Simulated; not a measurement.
**Molecular dynamics of BClH₆Si**

Input file:

```yaml
crystal:
  periodic: [false, false, false]
  atoms:
    - { symbol: B, position_ang: [0.238347, 0.468733, -0.038223] }
    - { symbol: H, position_ang: [-0.400855, -0.551749, 1.384926] }
    - { symbol: Cl, position_ang: [1.641971, -0.437936, -0.65069] }
    - { symbol: H, position_ang: [-0.860174, 0.111259, -0.426513] }
    - { symbol: Si, position_ang: [0.514243, 2.367651, 0.635124] }
    - { symbol: H, position_ang: [1.755044, 2.509522, 1.47867] }
    - { symbol: H, position_ang: [0.669431, 3.259311, -0.5712] }
    - { symbol: H, position_ang: [-0.661412, 2.868381, 1.436643] }
    - { symbol: H, position_ang: [0.111004, -0.071173, 1.746165] }
basis:
  gaussian: { orbitals: def2-SVP }
hamiltonian:
  xc: pbe
  dispersion: d4
md:
  timestep: 0.5
  n_steps: 200
  ensemble: nve
  temperature: 100.0
  initial_velocities: maxwell_boltzmann
  seed: 10246
```

Run as:

```bash
$ dft run input.yaml --threads 1 --pin off --max-ram 2048MiB --backend cpu --events-out ev --progress --plain --runs-dir out
```

It starts at the highest image of a converged band, a first-order saddle point between two minima.

Output, in part (step lines, the closing report, with atoms numbered from 0):

```
md step     0: t =     0.00 fs  T =   100.0 K  F+E_penalty+E_count = -21155.93840594 eV  E_kin = 0.090482 eV  conserved = -21155.84792394 eV  (23 SCF iters)
md step     1: t =     0.50 fs  T =    95.6 K  F+E_penalty+E_count = -21155.93425220 eV  E_kin = 0.086536 eV  conserved = -21155.84771626 eV  (27 SCF iters)
md step     2: t =     1.00 fs  T =    84.8 K  F+E_penalty+E_count = -21155.92414908 eV  E_kin = 0.076731 eV  conserved = -21155.84741775 eV  (27 SCF iters)
md step     3: t =     1.50 fs  T =    72.0 K  F+E_penalty+E_count = -21155.91235297 eV  E_kin = 0.065164 eV  conserved = -21155.84718941 eV  (27 SCF iters)
md step     4: t =     2.00 fs  T =    61.1 K  F+E_penalty+E_count = -21155.90234428 eV  E_kin = 0.055286 eV  conserved = -21155.84705821 eV  (28 SCF iters)
md step     5: t =     2.50 fs  T =    54.4 K  F+E_penalty+E_count = -21155.89624075 eV  E_kin = 0.049243 eV  conserved = -21155.84699743 eV  (22 SCF iters)
md step     6: t =     3.00 fs  T =    53.1 K  F+E_penalty+E_count = -21155.89501418 eV  E_kin = 0.048007 eV  conserved = -21155.84700681 eV  (21 SCF iters)
md step     7: t =     3.50 fs  T =    56.8 K  F+E_penalty+E_count = -21155.89850400 eV  E_kin = 0.051408 eV  conserved = -21155.84709574 eV  (22 SCF iters)
[... lines left out ...]
Total energy: -21156.26512471 eV, -777.4784031014 hartree
Atom 0 at     0.184321     0.331600     0.124997 Å, force    -0.449843    -1.230859     0.238593 eV/Å
Atom 1 at    -0.540966    -0.506099     0.667811 Å, force     0.104939     0.335773     0.085163 eV/Å
Atom 2 at     1.655997    -0.441735    -0.662113 Å, force    -0.171939     0.555955     0.081891 eV/Å
Atom 3 at    -0.617491     0.968639    -0.591874 Å, force     0.404685     0.107033     0.310633 eV/Å
Atom 4 at     0.502217     2.363281     0.640982 Å, force     0.249195     1.091896    -0.212318 eV/Å
Atom 5 at     1.835809     2.525240     1.313312 Å, force     0.046057     0.277109    -0.035959 eV/Å
Atom 6 at     0.479974     3.081038    -0.671291 Å, force     0.155033     0.009665    -0.036591 eV/Å
Atom 7 at    -0.597908     2.869936     1.518082 Å, force    -0.111769     0.039347     0.006013 eV/Å
Atom 8 at     0.474816     0.912806     1.300753 Å, force    -0.226356    -1.185921    -0.437424 eV/Å
Dipole moment:    -0.179100     0.447426     0.231643 e Å
```

The steps, from the saved trajectory:

| time (fs) | T (K) | potential energy less start (eV) | conserved less start (meV/atom) |
| --- | --- | --- | --- |
| 0 | 100 | 0.000 | 0.00 |
| 3 | 53 | 0.043 | 0.10 |
| 6 | 61 | 0.036 | 0.05 |
| 9 | 64 | 0.033 | 0.01 |
| 12 | 23 | 0.071 | 0.10 |
| 15 | 55 | 0.041 | 0.05 |
| 18 | 67 | 0.030 | 0.01 |
| 21 | 43 | 0.052 | 0.10 |
| 24 | 63 | 0.034 | 0.04 |
| 27 | 58 | 0.039 | 0.02 |
| 30 | 39 | 0.056 | 0.09 |
| 33 | 61 | 0.035 | 0.03 |
| 36 | 66 | 0.031 | 0.03 |
| 39 | 56 | 0.041 | 0.09 |
| 42 | 71 | 0.026 | 0.03 |
| 45 | 64 | 0.033 | 0.07 |
| 48 | 72 | 0.026 | 0.08 |
| 51 | 90 | 0.010 | 0.08 |
| 54 | 129 | -0.026 | 0.08 |
| 57 | 174 | -0.067 | 0.04 |
| 60 | 177 | -0.069 | 0.07 |
| 63 | 151 | -0.045 | 0.05 |
| 66 | 79 | 0.020 | 0.10 |
| 69 | 135 | -0.031 | 0.04 |
| 72 | 112 | -0.010 | 0.08 |
| 75 | 118 | -0.016 | 0.06 |
| 78 | 114 | -0.012 | 0.06 |
| 81 | 93 | 0.007 | 0.08 |
| 84 | 149 | -0.044 | 0.05 |
| 87 | 166 | -0.059 | 0.08 |
| 90 | 209 | -0.098 | 0.06 |
| 93 | 255 | -0.139 | 0.07 |
| 96 | 310 | -0.189 | 0.07 |
| 99 | 420 | -0.289 | 0.05 |

The run went to its last step. The conserved energy stayed within 0.13 meV per atom of its start (net change 0.044 meV per atom), so the integration is sound. The kinetic energy rose, since the run started high on the potential surface and went downhill. A run of 0.1 ps of so small a system gives no equilibrium averages. The orbitals stay closed-shell, which can raise the energy where a bond breaks towards radicals; this wasn't checked here.

Between its relaxed ends the band would form H2–H9 and break B1–H2, B1–H9, Si5–H9. These pairs go: H2–H9 0.79 → 1.86 Å, B1–H2 1.86 → 1.23 Å, B1–H9 1.87 → 1.34 Å, Si5–H9 2.71 → 1.59 Å. In the last frame they stand as before the step (other bonds may differ from the relaxed reactants and products). It ends as one piece, BClH6Si. Pairs count as bonded within 1.25 times the sum of covalent radii (0.12 Å more for H–H).

Last frame:

```xyz
9
Properties=species:S:1:pos:R:3
B 0.184 0.332 0.125
H -0.541 -0.506 0.668
Cl 1.656 -0.442 -0.662
H -0.618 0.969 -0.592
Si 0.502 2.363 0.641
H 1.836 2.525 1.313
H 0.480 3.081 -0.671
H -0.598 2.870 1.518
H 0.475 0.913 1.301
```

Run time: 7 min on 1 thread of Arm Neoverse V1, on a shared host, peak memory 0.14 GiB.
